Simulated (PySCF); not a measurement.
# CH3O (hydroxymethyl radical): UMP2/6-31G(d) (spherical functions)

What is the vertical ionisation energy of CH3O (hydroxymethyl radical) at UMP2/6-31G* (spherical functions)? Input form: a Python script.

The calculation is run with PySCF 2.14.0.

## 1. Starting point

The species is CH3O (5 atoms), meant as a doublet with charge 0. SMILES: `[CH2]O`. Geometry: relaxed at PBE0-D4/def2-TZVP. This is one conformer, not always the lowest.

Bond lengths: C1–O2 1.357 Å, C1–H3 1.080 Å, C1–H4 1.084 Å, O2–H5 0.960 Å. Angles: C1–O2–H5 109.6°, O2–C1–H3 113.9°, O2–C1–H4 119.2°, H3–C1–H4 121.2°.

## 2. The energy at UMP2/6-31G(d) (spherical functions)

Input file run.py:

```python
from pyscf import gto, mp

mol = gto.M(
    atom='''
C   -0.327200  -0.313600   0.020200
O    0.269400   0.900700   0.120200
H   -1.375200  -0.266500  -0.236200
H    0.274300  -1.179600  -0.230000
H    1.208500   0.785300   0.284400
''',
    basis='6-31g*',
    max_memory=1860,
    verbose=3,
    spin=1,
)

mf = mol.UHF()
mf.conv_tol = 1e-10
mf.kernel()
if not mf.converged:
    mf = mf.newton().run(mf.mo_coeff, mf.mo_occ)

pt = mp.MP2(mf, frozen=2).run()
etot = pt.e_tot
print(f'total energy: {etot:.8f} hartree')
```

Launch:

```bash
$ OMP_NUM_THREADS=1 python run.py
```

Output:

```text
converged SCF energy = -114.406780313875  <S^2> = 0.76068622  2S+1 = 2.0106578
E(UMP2) = -114.691637154729  E_corr = -0.284856840854331
E(SCS-UMP2) = -114.685771995281  E_corr = -0.278991681406045
total energy: -114.69163715 hartree
```

It took 0.78 s on 1 thread of Arm Neoverse V1, shared host; peak memory 0.12 GiB.

## 3. The singlet cation

Input file run.py:

```python
from pyscf import gto, scf, mp

mol = gto.Mole()
mol.atom = '''
C   -0.327200  -0.313600   0.020200
O    0.269400   0.900700   0.120200
H   -1.375200  -0.266500  -0.236200
H    0.274300  -1.179600  -0.230000
H    1.208500   0.785300   0.284400
'''
mol.basis = '6-31g*'
mol.max_memory = 1860
mol.charge = 1
mol.verbose = 4
mol.build()

mf = scf.RHF(mol)
mf.conv_tol = 1e-10
mf.kernel()
if not mf.converged:
    mf = mf.newton().run(mf.mo_coeff, mf.mo_occ)

pt = mp.MP2(mf, frozen=2).run()
etot = pt.e_tot
print('E = %.10f Eh' % etot)
```

Launch:

```bash
$ OMP_NUM_THREADS=1 python run.py
```

Output:

```text
PySCF version 2.14.0

[INPUT] num. atoms = 5
[INPUT] num. electrons = 16
[INPUT] charge = 1
[INPUT] spin (= nelec alpha-beta = 2S) = 0
[INPUT] symmetry False subgroup None
[INPUT] Mole.unit = angstrom
[INPUT] Symbol           X                Y                Z      unit          X                Y                Z       unit  Magmom
[INPUT]  1 C     -0.327200000000  -0.313600000000   0.020200000000 AA   -0.618318387958  -0.592618112664   0.038172467716 Bohr   0.0
[INPUT]  2 O      0.269400000000   0.900700000000   0.120200000000 AA    0.509092217958   1.702076320396   0.227145080173 Bohr   0.0
[INPUT]  3 H     -1.375200000000  -0.266500000000  -0.236200000000 AA   -2.598751366502  -0.503612012197  -0.446353310622 Bohr   0.0
[INPUT]  4 H      0.274300000000  -1.179600000000  -0.230000000000 AA    0.518351875968  -2.229120936537  -0.434637008650 Bohr   0.0
[INPUT]  5 H      1.208500000000   0.785300000000   0.284400000000 AA    2.283734021537   1.484001925621   0.537438109826 Bohr   0.0

nuclear repulsion = 35.4444485426865
number of shells = 18
number of NR pGTOs = 66
number of NR cGTOs = 34
basis = 6-31g*
ecp = {}

******** <class 'pyscf.scf.hf.RHF'> ********
method = RHF
initial guess = minao
damping factor = 0
level_shift factor = 0
DIIS = <class 'pyscf.scf.diis.CDIIS'>
diis_start_cycle = 1
diis_space = 8
diis_damp = 0
SCF conv_tol = 1e-10
SCF conv_tol_grad = None
SCF max_cycles = 50
direct_scf = True
direct_scf_tol = 1e-13
Set gradient conv threshold to 1e-05
Initial guess from minao.
init E= -114.452689121745
  HOMO = -0.414014466293658  LUMO = -0.0569022882939505  gap/eV = 9.71752
cycle= 1 E= -114.029672471009  delta_E= 0.423  |g|= 0.591  |ddm|= 1.73
  HOMO = -0.859064713773299  LUMO = -0.329529037060027  gap/eV = 14.40940
cycle= 2 E= -114.105624146118  delta_E= -0.076  |g|= 0.326  |ddm|= 0.614
  HOMO = -0.875883767084722  LUMO = -0.246891469747829  gap/eV = 17.11575
cycle= 3 E= -114.12678520076  delta_E= -0.0212  |g|= 0.0797  |ddm|= 0.234
  HOMO = -0.85177703001696  LUMO = -0.227265427745113  gap/eV = 16.99383
cycle= 4 E= -114.128056839023  delta_E= -0.00127  |g|= 0.0147  |ddm|= 0.0546
  HOMO = -0.855673890612457  LUMO = -0.229131991915145  gap/eV = 17.04907
cycle= 5 E= -114.128146680842  delta_E= -8.98e-05  |g|= 0.0032  |ddm|= 0.0209
  HOMO = -0.855385831885815  LUMO = -0.22888355593331  gap/eV = 17.04800
cycle= 6 E= -114.128153609161  delta_E= -6.93e-06  |g|= 0.00137  |ddm|= 0.00483
  HOMO = -0.855450494020144  LUMO = -0.228920604473149  gap/eV = 17.04875
cycle= 7 E= -114.128155396635  delta_E= -1.79e-06  |g|= 0.000458  |ddm|= 0.00283
  HOMO = -0.85545085707407  LUMO = -0.228902498781456  gap/eV = 17.04925
cycle= 8 E= -114.128155608287  delta_E= -2.12e-07  |g|= 8.25e-05  |ddm|= 0.00111
  HOMO = -0.85545283541146  LUMO = -0.228916365102409  gap/eV = 17.04893
cycle= 9 E= -114.128155614691  delta_E= -6.4e-09  |g|= 2.03e-05  |ddm|= 0.000189
  HOMO = -0.855454335355813  LUMO = -0.228914940355458  gap/eV = 17.04901
cycle= 10 E= -114.128155615139  delta_E= -4.47e-10  |g|= 5.6e-06  |ddm|= 4.87e-05
  HOMO = -0.855454919344384  LUMO = -0.228914844753892  gap/eV = 17.04902
cycle= 11 E= -114.128155615181  delta_E= -4.25e-11  |g|= 1.65e-06  |ddm|= 1.48e-05
  HOMO = -0.855454932821175  LUMO = -0.228914770741631  gap/eV = 17.04903
Extra cycle  E= -114.128155615184  delta_E= -2.64e-12  |g|= 9.56e-07  |ddm|= 2.24e-06
converged SCF energy = -114.128155615184

******** <class 'pyscf.mp.mp2.RMP2'> ********
nocc = 6, nmo = 32
frozen orbitals 2
E(RMP2) = -114.420837878024  E_corr = -0.292682262840072
E(SCS-RMP2) = -114.417041803113  E_corr = -0.28888618792939
E_corr(same-spin) = -0.0719221470908034
E_corr(oppo-spin) = -0.220760115749269
E = -114.4208378780 Eh
```

Run time: 0.76 s. Hardware: 1 thread of Arm Neoverse V1, shared host; peak memory 0.12 GiB.

## 4. Results

At UMP2/6-31G* (spherical functions), 2 core orbitals frozen:

```
                                                                quantity          value
                                              doublet CH3O: total energy  -114.69164 Eh
                      doublet CH3O: dipole moment (Hartree–Fock density)         1.73 D
doublet CH3O: HOMO energy (Hartree–Fock orbitals) (highest over α and β)       -8.98 eV
 doublet CH3O: LUMO energy (Hartree–Fock orbitals) (lowest over α and β)        5.13 eV
               doublet CH3O: correlation energy (2 core orbitals frozen)     -284.9 mEh
                         doublet CH3O: ⟨S²⟩ of the reference determinant          0.761
                                            singlet cation: total energy  -114.42084 Eh
                     singlet cation: HOMO energy (Hartree–Fock orbitals)      -23.28 eV
                     singlet cation: LUMO energy (Hartree–Fock orbitals)       -6.23 eV
                   singlet cation: HOMO–LUMO gap (Hartree–Fock orbitals)       17.05 eV
             singlet cation: correlation energy (2 core orbitals frozen)     -292.7 mEh
                      vertical ionisation energy (to the singlet cation)       7.369 eV
```

In words: The vertical ionisation energy comes to 7.37 eV (170 kcal/mol). Only the singlet of the ionised species was computed; a triplet could lie lower. Mulliken charges (doublet CH3O) of the mean-field density run from -0.71 on O2 to +0.46 on H5. Mulliken charges (singlet cation) of the mean-field density run from -0.53 on O2 to +0.56 on H5.
